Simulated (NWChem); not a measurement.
Molecule: acetic acid (C₂H₄O₂); SMILES CC(=O)O

```xyz
8

C     -0.0342     1.3883     0.0000
C      0.1062    -0.1045     0.0000
O     -1.0893    -0.7161     0.0000
O      1.1418    -0.7142     0.0000
H      0.9582     1.8512     0.0000
H     -0.6027     1.7099    -0.8848
H     -0.6027     1.7099     0.8848
H     -0.9060    -1.6682     0.0000
```
Atoms are numbered in this order, from 1.

All runs: NWChem. Geometry optimised at PBE0/def2-SVP; all other runs use it. 

| quantity | level | value |
|---|---|---|
| anisotropy (bohr³), static | PBE0/def2-SVPD | 11.3 |
| solvation free energy (kcal/mol) in water | PBE0/def2-SVP, SMD | -5.7 |
| vertical, lowest state with f > 0.02, singlet (eV) | PBE0/def2-SVPD, TDA | 7.44 |
| vertical ionisation energy, ΔSCF (eV) | PBE0/def2-SVP | 10.60 |
| dipole (D) | PBE0/def2-SVP | 1.66 |
| highest harmonic frequency (cm⁻¹) | PBE0/def2-SVP | 3809 |
